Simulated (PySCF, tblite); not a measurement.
# BH₉NO+, a complex of two parts: motion, NMR shifts and spin-spin couplings, part 3 of 4

tblite 0.8.0 and PySCF 2.14.0. Atoms count from 0, parts from 1.

### 13 Spin-spin couplings: B3LYP/pcJ-1

Job settings and geometry (Å):

```
{"job": {"kind": "j", "xc": "B3LYP", "basis": "pcJ-1", "nuclei": 4, "iso": false}, "charge": 1, "multiplicity": 1, "parts": [{"atoms": "0-7", "charge": 0, "multiplicity": 1}, {"atoms": "8-11", "charge": 1, "multiplicity": 1}]}
B     -0.220510     0.308550    -0.811030
N      0.069800     0.069460     0.732590
H     -0.864340    -0.570230    -1.269050
H     -1.249810     1.111440    -0.890710
H      0.794110     0.370920    -1.414290
H      0.732020    -0.698440     0.831710
H      0.491800     0.918530     1.177700
H     -0.767900    -0.183900     1.253730
O      1.024450     2.361830     1.698400
H     -0.379810     1.595320    -0.974300
H      0.719320     2.816950     2.488730
H      1.892840     2.719560     1.490290
```

Method: B3LYP/pcJ-1 indirect spin-spin coupling, non-relativistic, gas phase.

Standard output:

```text
coarse grid: 8816 points
cycle   1  E = -159.8906327199  dE =  2.345e-01  |g| = 6.808e-01  |ddm| = 2.131e+00
cycle   2  E = -159.8201321307  dE =  7.050e-02  |g| = 9.529e-01  |ddm| = 9.822e-01
cycle   3  E = -159.9745306085  dE = -1.544e-01  |g| = 6.810e-02  |ddm| = 6.068e-01
cycle   4  E = -159.9754557213  dE = -9.251e-04  |g| = 2.641e-02  |ddm| = 6.935e-02
cycle   5  E = -159.9756155064  dE = -1.598e-04  |g| = 7.562e-03  |ddm| = 2.018e-02
cycle   6  E = -159.9756270563  dE = -1.155e-05  |g| = 1.538e-03  |ddm| = 5.140e-03
cycle   7  E = -159.9756275555  dE = -4.992e-07  |g| = 2.171e-04  |ddm| = 1.045e-03
final grid: 81760 points
cycle   8  E = -159.9982570157  dE = -9.400e-05  |g| = 5.413e-03  |ddm| = 1.389e-02
cycle   9  E = -159.9982533898  dE =  3.626e-06  |g| = 6.986e-03  |ddm| = 6.544e-03
cycle  10  E = -159.9982627615  dE = -9.372e-06  |g| = 3.534e-04  |ddm| = 3.510e-03
cycle  11  E = -159.9982627819  dE = -2.043e-08  |g| = 2.014e-04  |ddm| = 3.894e-04
cycle  12  E = -159.9982627917  dE = -9.783e-09  |g| = 4.798e-05  |ddm| = 1.526e-04
cycle  13  E = -159.9982627921  dE = -3.396e-10  |g| = 1.423e-05  |ddm| = 3.248e-05
converged SCF energy = -159.9982627921

Indirect spin-spin couplings (Hz)
  i      j    bonds     total        FC       PSO       DSO        SD
  0 B    1 N    1    -11.304   -10.670    -0.062    -0.061    -0.510
  0 B    2 H    1    128.422   128.084    -0.532     0.597     0.273
  0 B    3 H    1     32.997    31.526     0.773     0.567     0.132
  0 B    4 H    1    126.658   126.316    -0.532     0.614     0.260
  0 B    5 H    2     -1.386    -1.505     0.551    -0.517     0.084
  0 B    6 H    2     -3.783    -3.840     0.444    -0.416     0.029
  0 B    7 H    2     -3.943    -3.899     0.533    -0.616     0.040
  0 B    8 O   99      0.246     0.252    -0.019     0.003     0.010
  0 B    9 H   99     32.208    30.729     0.760     0.585     0.134
  1 N    2 H    2     -0.504    -0.480    -0.095     0.067     0.003
  1 N    3 H    2     -0.816    -0.653    -0.166     0.030    -0.027
  1 N    4 H    2     -0.824    -0.783    -0.102     0.056     0.006
  1 N    5 H    1    -75.605   -73.205    -2.186    -0.189    -0.025
  1 N    6 H    1    -71.942   -70.577    -1.060    -0.265    -0.040
  1 N    7 H    1    -73.503   -71.045    -2.249    -0.189    -0.019
  1 N    8 O   99     12.245    12.350    -0.206     0.006     0.095
  1 N    9 H   99     -1.290    -1.136    -0.148     0.025    -0.031
  1 N   10 H   99     -0.884    -0.896    -0.099     0.148    -0.037
  1 N   11 H   99     -0.716    -0.736    -0.087     0.142    -0.035
  2 H    6 H    3      9.446     9.472     2.526    -2.551         -
  2 H    8 O   99      0.227     0.190    -0.069     0.109    -0.003
  3 H    6 H    3     -0.501    -0.385     0.503    -0.620         -
  4 H    6 H    3      0.897     0.987     0.568    -0.659         -
  5 H    6 H    2    -13.752   -13.805     3.993    -3.940         -
  5 H    8 O   99      1.014     0.968    -0.001     0.101    -0.054
  6 H    7 H    2    -12.298   -12.342     4.042    -3.997         -
  6 H    8 O   99     12.767    12.150     1.419    -0.573    -0.229
  6 H    9 H   99      3.494     3.487    -0.693     0.701         -
  6 H   10 H   99     -0.449    -0.233     1.804    -2.019         -
  6 H   11 H   99     -0.452    -0.237     1.673    -1.888         -
  7 H    8 O   99      1.340     1.238     0.031     0.083    -0.012
  8 O   10 H    1    -92.700   -81.563   -10.875    -0.118    -0.143
  8 O   11 H    1    -91.913   -80.726   -10.924    -0.120    -0.142
```

Wall time 8.3 s (1 thread of Arm Neoverse V2, shared host); peak memory 0.72 GiB.

In short: J(B0,H2) 128.4 Hz, J(B0,H4) 126.7 Hz, J(O8,H10) -92.7 Hz.

### 14 NMR shieldings: PBE0/pcSseg-1

Job settings and geometry (Å):

```
{"job": {"kind": "nmr", "xc": "PBE0", "basis": "pcSseg-1", "pop": false, "iso": false}, "charge": 1, "multiplicity": 1, "parts": [{"atoms": "0-7", "charge": 0, "multiplicity": 1}, {"atoms": "8-11", "charge": 1, "multiplicity": 1}]}
B     -0.207530     0.319360    -0.795430
N      0.090520     0.135500     0.749150
H     -0.847630    -0.572620    -1.230280
H     -1.251100     1.118370    -0.896180
H      0.802520     0.385500    -1.404130
H      0.765660    -0.617580     0.866390
H      0.508420     1.028540     1.184730
H     -0.739540    -0.125240     1.277670
O      0.994360     2.286850     1.664190
H     -0.399120     1.606290    -0.994290
H      0.690230     2.728590     2.465410
H      1.873460     2.629350     1.464280
```

Method: GIAO PBE0/pcSseg-1 NMR shielding, non-relativistic, gas phase.

Standard output:

```text
coarse grid: 8816 points
cycle   1  E = -159.6767617453  dE =  2.802e-01  |g| = 5.807e-01  |ddm| = 2.530e+00
cycle   2  E = -159.6519670255  dE =  2.479e-02  |g| = 7.182e-01  |ddm| = 8.052e-01
cycle   3  E = -159.7410981742  dE = -8.913e-02  |g| = 5.874e-02  |ddm| = 4.535e-01
cycle   4  E = -159.7418071606  dE = -7.090e-04  |g| = 1.837e-02  |ddm| = 5.988e-02
cycle   5  E = -159.7418857233  dE = -7.856e-05  |g| = 5.721e-03  |ddm| = 1.571e-02
cycle   6  E = -159.7418925494  dE = -6.826e-06  |g| = 1.148e-03  |ddm| = 4.379e-03
final grid: 81760 points
cycle   7  E = -159.7606978787  dE = -3.330e-05  |g| = 7.086e-03  |ddm| = 1.621e-02
cycle   8  E = -159.7606922132  dE =  5.666e-06  |g| = 9.147e-03  |ddm| = 9.323e-03
cycle   9  E = -159.7607085702  dE = -1.636e-05  |g| = 5.673e-04  |ddm| = 5.069e-03
cycle  10  E = -159.7607086469  dE = -7.667e-08  |g| = 1.451e-04  |ddm| = 4.796e-04
cycle  11  E = -159.7607086499  dE = -2.973e-09  |g| = 6.286e-05  |ddm| = 1.110e-04
cycle  12  E = -159.7607086506  dE = -7.283e-10  |g| = 8.189e-06  |ddm| = 4.015e-05
converged SCF energy = -159.7607086506

GIAO shielding tensors (ppm)
atom      isotropic    diamagn.    paramagn.     s11        s22        s33       span
  0 B      144.969     197.048     -52.079    122.354    127.400    185.153     62.799
  1 N      239.870     319.420     -79.550    222.574    240.534    256.503     33.928
  2 H       27.761      28.560      -0.798     24.294     25.898     33.091      8.797
  3 H       24.769      24.616       0.153     21.749     23.278     29.280      7.531
  4 H       27.928      28.810      -0.882     24.813     25.985     32.985      8.173
  5 H       29.226      30.960      -1.734     22.872     24.738     40.069     17.197
  6 H       17.380      22.279      -4.898      0.968      4.559     46.614     45.646
  7 H       29.259      30.698      -1.440     22.418     25.526     39.833     17.415
  8 O      314.142     388.696     -74.554    275.559    333.087    333.779     58.221
  9 H       24.764      24.434       0.330     21.220     24.365     28.708      7.488
 10 H       28.451      27.339       1.112     20.629     22.330     42.393     21.764
 11 H       28.429      27.620       0.808     20.510     22.887     41.889     21.379
```

Wall time 3.3 s (1 thread of Arm Neoverse V2, shared host); peak memory 0.47 GiB.

In short: δ B0 -44.9, N1 27.9, O8 21.9, H6 14.34, H9 6.95 ppm.

### 15 Indirect couplings: B3LYP/pcJ-1

The job, as its differences from that of step 14:

```diff
@@ -1,2 +1,2 @@
-{"job": {"kind": "nmr", "xc": "PBE0", "basis": "pcSseg-1", "pop": false, "iso": false}, "charge": 1, "multiplicity": 1, "parts": [{"atoms": "0-7", "charge": 0, "multiplicity": 1}, {"atoms": "8-11", "charge": 1, "multiplicity": 1}]}
+{"job": {"kind": "j", "xc": "B3LYP", "basis": "pcJ-1", "nuclei": 4, "iso": false}, "charge": 1, "multiplicity": 1, "parts": [{"atoms": "0-7", "charge": 0, "multiplicity": 1}, {"atoms": "8-11", "charge": 1, "multiplicity": 1}]}
 B     -0.207530     0.319360    -0.795430
```

Level: B3LYP/pcJ-1 indirect spin-spin coupling, non-relativistic, gas phase.

Standard output:

```text
coarse grid: 8816 points
cycle   1  E = -159.8915093868  dE =  2.587e-01  |g| = 6.590e-01  |ddm| = 2.144e+00
cycle   2  E = -159.8333981180  dE =  5.811e-02  |g| = 8.981e-01  |ddm| = 9.197e-01
cycle   3  E = -159.9699102702  dE = -1.365e-01  |g| = 6.945e-02  |ddm| = 5.654e-01
cycle   4  E = -159.9708477545  dE = -9.375e-04  |g| = 2.731e-02  |ddm| = 7.008e-02
cycle   5  E = -159.9710133554  dE = -1.656e-04  |g| = 7.780e-03  |ddm| = 2.061e-02
cycle   6  E = -159.9710259769  dE = -1.262e-05  |g| = 1.457e-03  |ddm| = 5.477e-03
cycle   7  E = -159.9710264202  dE = -4.433e-07  |g| = 2.208e-04  |ddm| = 1.016e-03
final grid: 81760 points
cycle   8  E = -159.9942037221  dE = -9.352e-05  |g| = 5.338e-03  |ddm| = 1.502e-02
cycle   9  E = -159.9942002200  dE =  3.502e-06  |g| = 6.943e-03  |ddm| = 6.718e-03
cycle  10  E = -159.9942093267  dE = -9.107e-06  |g| = 3.156e-04  |ddm| = 3.591e-03
cycle  11  E = -159.9942093447  dE = -1.796e-08  |g| = 1.737e-04  |ddm| = 3.826e-04
cycle  12  E = -159.9942093527  dE = -7.977e-09  |g| = 3.911e-05  |ddm| = 1.432e-04
cycle  13  E = -159.9942093529  dE = -2.136e-10  |g| = 1.599e-05  |ddm| = 2.852e-05
converged SCF energy = -159.9942093529

Indirect spin-spin couplings (Hz)
  i      j    bonds     total        FC       PSO       DSO        SD
  0 B    1 N    1    -11.705   -11.124    -0.021    -0.062    -0.498
  0 B    2 H    1    129.532   129.199    -0.546     0.602     0.278
  0 B    3 H    1     31.208    29.686     0.809     0.573     0.140
  0 B    4 H    1    127.209   126.872    -0.547     0.621     0.263
  0 B    5 H    2     -1.267    -1.387     0.539    -0.508     0.089
  0 B    6 H    2     -3.540    -3.592     0.360    -0.322     0.014
  0 B    7 H    2     -4.084    -4.024     0.511    -0.612     0.041
  0 B    8 O   99      0.487     0.501    -0.033     0.007     0.012
  0 B    9 H   99     29.891    28.354     0.803     0.594     0.141
  1 N    2 H    2     -0.249    -0.227    -0.094     0.068     0.003
  1 N    3 H    2     -0.865    -0.687    -0.175     0.026    -0.029
  1 N    4 H    2     -0.936    -0.896    -0.100     0.054     0.006
  1 N    5 H    1    -74.409   -71.872    -2.298    -0.201    -0.038
  1 N    6 H    1    -65.572   -64.566    -0.643    -0.330    -0.032
  1 N    7 H    1    -72.132   -69.535    -2.365    -0.201    -0.031
  1 N    8 O   99     18.409    18.572    -0.277     0.006     0.109
  1 N    9 H   99     -1.562    -1.402    -0.149     0.021    -0.032
  1 N   10 H   99     -1.197    -1.212    -0.104     0.164    -0.045
  1 N   11 H   99     -0.945    -0.969    -0.090     0.157    -0.043
  2 H    6 H    3      8.965     8.967     2.322    -2.325         -
  2 H    8 O   99      0.209     0.178    -0.086     0.120    -0.003
  3 H    6 H    3     -0.412    -0.310     0.320    -0.421         -
  4 H    6 H    3      0.901     0.971     0.405    -0.476         -
  5 H    6 H    2    -12.537   -12.590     3.390    -3.337         -
  5 H    8 O   99      1.740     1.709    -0.012     0.111    -0.069
  6 H    7 H    2    -11.071   -11.118     3.456    -3.409         -
  6 H    8 O   99     14.434    13.560     1.707    -0.650    -0.183
  6 H    9 H   99      3.273     3.256    -0.839     0.856         -
  6 H   10 H   99     -0.338    -0.034     2.599    -2.903         -
  6 H   11 H   99     -0.395    -0.092     2.448    -2.751         -
  7 H    8 O   99      2.014     1.910     0.023     0.099    -0.019
  8 O    9 H   99     -0.268    -0.322     0.150    -0.079    -0.016
  8 O   10 H    1    -94.612   -83.837   -10.538    -0.135    -0.102
  8 O   11 H    1    -93.805   -82.993   -10.576    -0.137    -0.099
```

Wall time 8.4 s (1 thread of Arm Neoverse V2, shared host); peak memory 0.72 GiB.

In short: J(B0,H2) 129.5 Hz, J(B0,H4) 127.2 Hz, J(O8,H10) -94.6 Hz.

### 16 Shielding tensors: PBE0/pcSseg-1

Job settings and geometry (Å):

```
{"job": {"kind": "nmr", "xc": "PBE0", "basis": "pcSseg-1", "pop": false, "iso": false}, "charge": 1, "multiplicity": 1, "parts": [{"atoms": "0-7", "charge": 0, "multiplicity": 1}, {"atoms": "8-11", "charge": 1, "multiplicity": 1}]}
B     -0.191270     0.319720    -0.780390
N      0.105100     0.198080     0.762080
H     -0.823240    -0.585320    -1.199780
H     -1.258990     1.116960    -0.905180
H      0.815050     0.407680    -1.391280
H      0.788710    -0.542020     0.899780
H      0.535620     1.165830     1.204890
H     -0.720750    -0.072370     1.290050
O      0.963400     2.250800     1.622970
H     -0.437990     1.613230    -1.018370
H      0.679750     2.640390     2.463860
H      1.873720     2.536070     1.450620
```

With the program's defaults for keys left out, this is: GIAO PBE0/pcSseg-1 NMR shielding, non-relativistic, gas phase.

Standard output:

```text
coarse grid: 8816 points
cycle   1  E = -159.6708519583  dE =  3.122e-01  |g| = 5.448e-01  |ddm| = 2.541e+00
cycle   2  E = -159.6580657564  dE =  1.279e-02  |g| = 6.372e-01  |ddm| = 7.314e-01
cycle   3  E = -159.7284234883  dE = -7.036e-02  |g| = 5.964e-02  |ddm| = 3.969e-01
cycle   4  E = -159.7291252243  dE = -7.017e-04  |g| = 1.837e-02  |ddm| = 5.911e-02
cycle   5  E = -159.7292029957  dE = -7.777e-05  |g| = 5.846e-03  |ddm| = 1.613e-02
cycle   6  E = -159.7292101154  dE = -7.120e-06  |g| = 1.217e-03  |ddm| = 4.641e-03
final grid: 81760 points
cycle   7  E = -159.7504514300  dE = -3.984e-05  |g| = 7.972e-03  |ddm| = 1.721e-02
cycle   8  E = -159.7504424840  dE =  8.946e-06  |g| = 1.075e-02  |ddm| = 1.081e-02
cycle   9  E = -159.7504642400  dE = -2.176e-05  |g| = 5.362e-04  |ddm| = 5.958e-03
cycle  10  E = -159.7504643110  dE = -7.105e-08  |g| = 1.580e-04  |ddm| = 5.118e-04
cycle  11  E = -159.7504643154  dE = -4.333e-09  |g| = 5.771e-05  |ddm| = 1.207e-04
cycle  12  E = -159.7504643160  dE = -6.049e-10  |g| = 9.655e-06  |ddm| = 3.783e-05
converged SCF energy = -159.7504643160

GIAO shielding tensors (ppm)
atom      isotropic    diamagn.    paramagn.     s11        s22        s33       span
  0 B      142.111     196.706     -54.595    118.862    127.251    180.221     61.359
  1 N      239.446     320.058     -80.611    220.765    239.347    258.227     37.462
  2 H       27.769      28.767      -0.999     24.293     25.990     33.023      8.731
  3 H       24.814      24.618       0.196     21.832     23.384     29.227      7.395
  4 H       28.012      29.004      -0.992     24.949     26.176     32.911      7.962
  5 H       29.770      31.537      -1.767     23.544     25.439     40.329     16.785
  6 H       12.276      18.216      -5.939     -7.086     -4.144     48.060     55.146
  7 H       29.715      31.308      -1.592     22.925     26.237     39.985     17.060
  8 O      298.999     388.863     -89.865    259.637    309.007    328.352     68.715
  9 H       24.975      24.297       0.678     21.410     24.524     28.991      7.581
 10 H       27.596      26.625       0.971     20.150     21.709     40.928     20.778
 11 H       27.558      26.905       0.653     19.952     22.289     40.431     20.479
```

It took 3.4 s on 1 thread of Arm Neoverse V2, shared host; peak memory 0.48 GiB.

In short: δ B0 -42.0, N1 28.3, O8 37.1, H6 19.44, H3 6.90 ppm.

### 17 Spin-spin couplings: B3LYP/pcJ-1

The job, as its differences from that of step 16:

```diff
@@ -1,2 +1,2 @@
-{"job": {"kind": "nmr", "xc": "PBE0", "basis": "pcSseg-1", "pop": false, "iso": false}, "charge": 1, "multiplicity": 1, "parts": [{"atoms": "0-7", "charge": 0, "multiplicity": 1}, {"atoms": "8-11", "charge": 1, "multiplicity": 1}]}
+{"job": {"kind": "j", "xc": "B3LYP", "basis": "pcJ-1", "nuclei": 4, "iso": false}, "charge": 1, "multiplicity": 1, "parts": [{"atoms": "0-7", "charge": 0, "multiplicity": 1}, {"atoms": "8-11", "charge": 1, "multiplicity": 1}]}
 B     -0.191270     0.319720    -0.780390
```

Level: B3LYP/pcJ-1 indirect spin-spin coupling, non-relativistic, gas phase.

Standard output:

```text
coarse grid: 8816 points
cycle   1  E = -159.8848324721  dE =  2.899e-01  |g| = 6.254e-01  |ddm| = 2.162e+00
cycle   2  E = -159.8442253937  dE =  4.061e-02  |g| = 8.129e-01  |ddm| = 8.287e-01
cycle   3  E = -159.9563685618  dE = -1.121e-01  |g| = 6.801e-02  |ddm| = 4.978e-01
cycle   4  E = -159.9572509993  dE = -8.824e-04  |g| = 2.648e-02  |ddm| = 6.920e-02
cycle   5  E = -159.9574070963  dE = -1.561e-04  |g| = 7.828e-03  |ddm| = 2.105e-02
cycle   6  E = -159.9574197367  dE = -1.264e-05  |g| = 1.541e-03  |ddm| = 5.655e-03
cycle   7  E = -159.9574202127  dE = -4.760e-07  |g| = 2.349e-04  |ddm| = 1.034e-03
final grid: 81760 points
cycle   8  E = -159.9831141626  dE = -1.017e-04  |g| = 4.965e-03  |ddm| = 1.551e-02
cycle   9  E = -159.9831111648  dE =  2.998e-06  |g| = 6.315e-03  |ddm| = 6.724e-03
cycle  10  E = -159.9831189398  dE = -7.775e-06  |g| = 5.275e-04  |ddm| = 3.594e-03
cycle  11  E = -159.9831189819  dE = -4.210e-08  |g| = 2.861e-04  |ddm| = 5.151e-04
cycle  12  E = -159.9831189974  dE = -1.542e-08  |g| = 7.014e-05  |ddm| = 2.032e-04
cycle  13  E = -159.9831189982  dE = -8.038e-10  |g| = 1.195e-05  |ddm| = 4.557e-05
converged SCF energy = -159.9831189982

Indirect spin-spin couplings (Hz)
  i      j    bonds     total        FC       PSO       DSO        SD
  0 B    1 N    1    -12.216   -11.742     0.062    -0.063    -0.472
  0 B    2 H    1    132.630   132.315    -0.575     0.602     0.288
  0 B    3 H    1     27.908    26.318     0.856     0.581     0.153
  0 B    4 H    1    128.221   127.903    -0.575     0.625     0.268
  0 B    5 H    2     -1.052    -1.177     0.522    -0.498     0.101
  0 B    6 H    2     -2.915    -2.949     0.209    -0.165    -0.010
  0 B    7 H    2     -4.389    -4.293     0.467    -0.606     0.043
  0 B    8 O   99      0.815     0.835    -0.044     0.010     0.014
  0 B    9 H   99     25.626    24.017     0.860     0.599     0.149
  1 N    2 H    2      0.014     0.030    -0.093     0.073     0.004
  1 N    3 H    2     -0.958    -0.761    -0.186     0.022    -0.032
  1 N    4 H    2     -1.212    -1.177    -0.094     0.054     0.006
  1 N    5 H    1    -72.514   -69.737    -2.489    -0.213    -0.075
  1 N    6 H    1    -50.125   -49.596    -0.051    -0.434    -0.044
  1 N    7 H    1    -70.132   -67.306    -2.547    -0.212    -0.068
  1 N    8 O   99     25.415    25.644    -0.348     0.006     0.113
  1 N    9 H   99     -2.119    -1.955    -0.147     0.016    -0.034
  1 N   10 H   99     -1.360    -1.370    -0.105     0.170    -0.055
  1 N   11 H   99     -1.009    -1.033    -0.087     0.163    -0.052
  2 H    6 H    3      7.797     7.776     1.947    -1.926         -
  3 H    6 H    3     -0.265    -0.182     0.038    -0.121         -
  3 H    8 O   99      0.153     0.109     0.037     0.019    -0.013
  4 H    6 H    3      0.886     0.931     0.101    -0.146         -
  4 H    8 O   99      0.156     0.120     0.004     0.016     0.016
  5 H    6 H    2     -9.790    -9.825     2.307    -2.272         -
  5 H    8 O   99      2.566     2.565    -0.030     0.126    -0.095
  6 H    7 H    2     -8.176    -8.210     2.451    -2.417         -
  6 H    8 O   99      1.902     1.028     1.648    -0.675    -0.099
  6 H    9 H   99      2.660     2.633    -1.039     1.066         -
  7 H    8 O   99      2.720     2.620     0.013     0.120    -0.033
  8 O    9 H   99     -0.479    -0.526     0.134    -0.074    -0.013
  8 O   10 H    1    -96.933   -86.814    -9.959    -0.153    -0.007
  8 O   11 H    1    -96.011   -85.871    -9.986    -0.155     0.001
```

Run time: 8.5 s. Hardware: 1 thread of Arm Neoverse V2, shared host; peak memory 0.72 GiB.

In short: J(B0,H2) 132.6 Hz, J(B0,H4) 128.2 Hz, J(O8,H10) -96.9 Hz.

[end of part 3 of 4]
